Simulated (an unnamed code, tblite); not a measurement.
Forces on the cluster C₄⁺ at its r2SCAN-D4/def2-TZVP geometry. The state is a doublet with charge 1.

The xTB rows come from tblite. At PBE-D4/def2-TZVP the charge 1 doublet is spin-contaminated (final ⟨S²⟩ up to 1.76, 0.75 for a pure state). Another isomer (doublet) lies 0.74 eV lower at PBE0-D4/def2-TZVP; other spin states weren't run for this one.

GFN1-xTB (tblite), largest force 3.52 eV/Å:

```xyz
4
positions Å, forces eV/Å
C     0.697    0.900    1.517   -0.181   -0.252   -0.404
C    -0.240   -0.310   -0.522   -1.252   -1.726   -2.798
C     0.240    0.318    0.528    0.782    1.095    1.754
C    -0.697   -0.908   -1.523    0.651    0.883    1.447
```

GFN2-xTB (tblite), largest force 6.21 eV/Å:

```
C -0.993 -1.274 -2.156
C -2.269 -2.959 -4.961
C 1.766 2.289 3.849
C 1.496 1.944 3.267
```

PBE-D4/def2-TZVP (unnamed code), largest force 7.17 eV/Å:

```
C 2.275 2.819 4.865
C 2.154 2.824 4.720
C -2.691 -3.334 -5.751
C -1.738 -2.309 -3.833
```

Wall time with 4 atoms in the input: PBE-D4/def2-TZVP single point in the unnamed code, 9.5 s on 4 threads, on Arm Neoverse V1. Time covers all that its run computed. The hosts were shared, so the times are rough. The unnamed code was a development build.
